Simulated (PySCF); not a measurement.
The scaffold allyl-X carries different groups X. Isolated molecules, 0 K electronic values unless said otherwise. One relaxed conformer stands for each flexible species; it need not be the lowest. Strings in code marks are SMILES.

Computed with PBE-D3(BJ)/def2-TZVP // B3LYP-D3(BJ)/def2-TZVP in PySCF. All candidates: neutral, multiplicity 1. Excitations are Tamm–Dancoff values on a coarser integration grid. The basis has no diffuse functions, so Rydberg states are missing or too high.

T1 excitation (TDA): 4.57 eV
HOMO–LUMO gap: 5.45 eV
brightest of the four lowest singlets (TDA): 7.23 eV

Q: Identify which member has these values.
(A) `C=CCF` (C–C–C–F torsion 0°)
(B) `C=CC`
(C) `C=CCC` (C–C–C–C torsion 120°)
(D) `C=CCO` (C–C–C–O torsion -6°, C–C–O–H torsion -58°)

A: D, `C=CCO` (C–C–C–O torsion -6°, C–C–O–H torsion -58°). The others give `C=CC`: 4.54 eV, 5.64 eV, 7.91 eV; `C=CCF` (C–C–C–F torsion 0°): 4.58 eV, 5.66 eV, 7.30 eV; `C=CCC` (C–C–C–C torsion 120°): 4.53 eV, 5.59 eV, 7.52 eV
